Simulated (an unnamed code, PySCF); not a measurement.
Molecule: C₂H₄N (charge -1, singlet). It need not be the lowest isomer of its formula. Whether it binds its extra electron was not tested at this geometry. 
Geometry from a B3LYP-D3(BJ)/def2-TZVP (unnamed code) optimisation:
```
C
H 1 1.1130
H 1 1.1130 2 109.84
N 1 1.4285 2 121.55 3 -150.96
C 4 1.4285 1 62.52 2 -106.20
H 5 1.1130 4 121.55 1 106.20
H 5 1.1130 6 109.84 4 -150.96
```
Charge -1, spin multiplicity 1.

Total electronic energies in hartree. Cores are frozen in the correlated levels unless marked. Spin-orbit coupling is left out. Non-relativistic. CBS marks a two-point X^-3 extrapolation of the correlation energy; Hartree-Fock from the larger set. [CCSD(T)-MP2]/basis is that difference in the basis named.

```tsv
level	program	energy (Eh)
HF/cc-pwCVTZ	unnamed code	-132.42918
RI-HF/aug-cc-pVTZ	unnamed code	-132.43816
PBE-D4/def2-TZVPD	unnamed code + dftd4	-133.17489
BLYP-D4/def2-TZVPD	unnamed code + dftd4	-133.29318
TPSS-D4/def2-TZVPD	PySCF + dftd4	-133.37022
r2SCAN-D4/def2-TZVPD	unnamed code + dftd4	-133.25686
PBE0-D3(BJ)/def2-TZVP	unnamed code + dftd3	-133.17319
PBE0-D3(BJ)/def2-TZVPD	unnamed code + dftd3	-133.17865
LC-wPBE/def2-TZVPD	unnamed code	-133.24906
B2PLYP-D4/def2-TZVPD	unnamed code + dftd4	-133.21766
CCSD/6-31G	unnamed code	-132.61731
CCSD/6-31G*	unnamed code	-132.82762
CCSD(T)/cc-pVDZ	unnamed code	-132.88410
CCSD(T)/cc-pVTZ	unnamed code	-133.03733
RI-MP2/CBS(aug-cc-pVTZ,aug-cc-pVQZ)+[CCSD(T)-MP2]/aug-cc-pVTZ	unnamed code	-133.1229
```

Totals of different functionals don't rank their quality; only differences between species are comparable.
